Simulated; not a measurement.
Job for the program: R-PBE/def2-TZVPPD on PH3 (SMILES P) with ghost functions, monomers drawn apart or pushed together. Files ending in .json are basis or fitting sets from the Basis Set Exchange.

Input:
```yaml
crystal:
  periodic: [false, false, false]
  atoms:
    - {symbol: P, position_ang: [-0.35402194, -0.11131326, 4.88986423]}
    - {symbol: H, position_ang: [0.81862255, 0.25802585, 4.18274005]}
    - {symbol: H, position_ang: [-0.59142471, -1.24499031, 4.07116889]}
    - {symbol: H, position_ang: [-1.18924927, 0.72984238, 4.11122633]}
basis:
  gaussian:
    orbitals: def2-TZVPPD.json
    ghost_atoms:
      - {symbol: Si, position_ang: [-0.13344965, 0.05215528, 0.16521351]}
      - {symbol: H, position_ang: [-1.49452903, -0.35409565, 0.58001905]}
      - {symbol: H, position_ang: [-0.06494790, 0.10308216, -1.31344277]}
      - {symbol: H, position_ang: [0.85174509, -0.93032241, 0.66899718]}
      - {symbol: H, position_ang: [0.17409128, 1.39002023, 0.71758852]}
hamiltonian:
  xc: {name: PBE}
scf: {lower_state_search: off}
```

The log:

```
WARN dft: RAYON_NUM_THREADS=1 ignored (pool sized by the plan → 1); use --threads N
Functional definition: PBE
these checks for a lower state are left out or cut short: stability, starts, cluster_reference, orbital_swaps, neighbouring_geometries, increment
integrals: 0.11 GiB planned
1003 factors; their error is unknown
mean field: 0.79 GiB planned
mean field evaluation 1: about -9332.1446 eV, gradient 1.6e1 eV
mean field evaluation 2: about -9332.4351 eV, gradient 1.5e1 eV
mean field evaluation 4: about -9333.0905 eV, gradient 6.2e-1 eV
mean field evaluation 8: about -9333.0744 eV, gradient 7.5e-3 eV
mean field -9333.07444854 eV, -342.9841597989 hartree, gradient 1.0e-6 eV, S^2 0.000000; 0 other end points of the search recorded, 0 dependent functions left out
reference -9333.07448858 eV, -342.9841612704 hartree; 9, 9 occupied and 206, 206 virtual orbitals, 1003 factors
Total energy: -9333.07448858 eV, -342.9841612704 hartree
Checks for a lower state left out: stability, starts, cluster_reference, orbital_swaps, neighbouring_geometries, increment
```

Self-consistency was reached.

Cost: about 1.0 core-seconds (a rough figure).
